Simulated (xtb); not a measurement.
xtb input:

```bash
xtb mol.xyz --gfn 2 --sp --chrg -1 --uhf 0
```
mol.xyz:
```
3

C     -0.05316392    -0.04635286    -0.58158914
O     -0.06242287     0.00239196     0.58918395
H      0.81836650     0.25898153    -1.22393672
```

Question: Predict the final energy.

Answer: -6.74462 Eh (GFN2-xTB).

This state (charge -1, singlet) is run at the relaxed geometry of the species with charge 0 and multiplicity 2.
